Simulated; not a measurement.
C₂H₃ClFN (`N=C(F)CCl`). Charge 0, multiplicity 1.

```json
{"atom": "N1", "x (Å)": "0.8714", "y (Å)": "-1.3475", "z (Å)": "-0.5394"}
{"atom": "C2", "x (Å)": "0.5179", "y (Å)": "-0.4877", "z (Å)": "0.2811"}
{"atom": "F3", "x (Å)": "1.0480", "y (Å)": "-0.4969", "z (Å)": "1.5102"}
{"atom": "C4", "x (Å)": "-0.4501", "y (Å)": "0.6542", "z (Å)": "0.1980"}
{"atom": "Cl5", "x (Å)": "-1.2237", "y (Å)": "0.7783", "z (Å)": "-1.3818"}
{"atom": "H6", "x (Å)": "0.3862", "y (Å)": "-1.2137", "z (Å)": "-1.4234"}
{"atom": "H7", "x (Å)": "-1.2252", "y (Å)": "0.5255", "z (Å)": "0.9543"}
{"atom": "H8", "x (Å)": "0.0755", "y (Å)": "1.5878", "z (Å)": "0.4010"}
```

Question: List the harmonic frequencies (cm⁻¹, unscaled) at PBE0-D4/def2-TZVP. (Best estimate.)

Answer: The calculation gave: 106, 232, 397, 514, 594, 817, 890, 924, 957, 1034, 1197, 1249, 1364, 1452, 1829, 3097, 3151, 3535.

Question: Is this a minimum?

Answer: Yes, all 18 modes are real.

Question: Give the ideal-gas thermochemistry at 298.15 K and 1 bar (rigid rotor, harmonic oscillator; point group Cs, symmetry number 1).

Answer: Zero-point energy 139.6 kJ/mol; H(298) − E = 155.4 kJ/mol; entropy 309.8 J/(mol·K), of which translation 165.7, rotation 110.5, vibration 33.7; G(298) − E = 63.0 kJ/mol.

Question: Rotational constants (cm⁻¹)?

Answer: 0.3365, 0.07648, 0.06305.

Wall times of runs on this molecule (8 atoms): PBE0-D4/def2-TZVP relaxation, 35 s; PBE0-D4/def2-TZVP vibrational analysis, 2.4 min. They ran on 2 threads of Arm Neoverse V1. The hosts were shared, and the program was a development build.
